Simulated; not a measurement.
1T (CdI2-type) SnS2, treated with r²SCAN+rVV10 (plane waves, PAW).

Settings: plane-wave cutoff 560 eV, 12×12×6 k mesh (along the axes of the cell as run), Fermi–Dirac smearing 0.01 eV, scalar-relativistic PAW data made under PBE.

The volume scan:

```csv
V (Å³/atom),E − E_lowest (meV/atom),P (GPa)
22.156,3.40,1.281
22.617,0.78,0.563
23.079,0.00,0.001
23.540,0.65,-0.425
24.002,2.37,-0.752
```

Task: Estimate the bulk modulus and its pressure derivative from these points.

Result: V0 = 23.081 Å³/atom, B0 = 24.7 GPa, B′ = 12.2 (fit to the energies at full precision).

Shape and atoms are relaxed at each volume.

Note: the bulk modulus comes from volumes at which shape and atoms were relaxed.

Spin–orbit coupling is not included.

Computed values are for the static lattice.
